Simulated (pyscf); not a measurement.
Structures and frequencies: ωB97X-D3(BJ)/def2-SVP in PySCF.

Task: PBE/def2-TZVP puts the barrier of `[F][C]([F])([SiH3])[O][SiH3]` + `[H]` [doublet] → `[F][C]([SiH3])[O][SiH3]` [doublet] + `[FH]` (atom transfer; doublet surface; C–F broken, F–H formed) at 16.5 kcal/mol and the reaction energy at -21.5 kcal/mol, from the separated reactants. What do r²SCAN/def2-TZVP, PBE0-D3(BJ)/def2-TZVP, ωB97M-D3(BJ)/def2-TZVP give on the same structures?

Result: r²SCAN: ΔE‡ = 18.1 kcal/mol, ΔE = -22.0 kcal/mol; PBE0-D3(BJ): ΔE‡ = 24.9 kcal/mol, ΔE = -21.0 kcal/mol; ωB97M-D3(BJ): ΔE‡ = 28.8 kcal/mol, ΔE = -21.0 kcal/mol. PBE's barrier lies under all of them, by 1.6 to 12.3 kcal/mol. Its reaction energy lies among theirs. On the product side the descent ends in a complex (not fully relaxed), 5.9 kcal/mol under the separated species and 58.0 kcal/mol under the saddle at ωB97X-D3(BJ)/def2-TZVP. At ωB97X-D3(BJ) the barrier from the zero used here is 31.3 kcal/mol. F–C(F)(SiH₃)–O–SiH₃ lies 79.3 kcal/mol over its isomer F–CH₂–SiH₂–O–SiH₂–F (electronic energy, ωB97M-D3(BJ)). F–C•(SiH₃)–O–SiH₃ lies 32.9 kcal/mol over its isomer F–CH•–SiH₂–O–SiH₃ (electronic energy, ωB97M-D3(BJ)). This is the saddle that the search found; another between the same sides may lie lower. The angle at the transferred F is 172°.
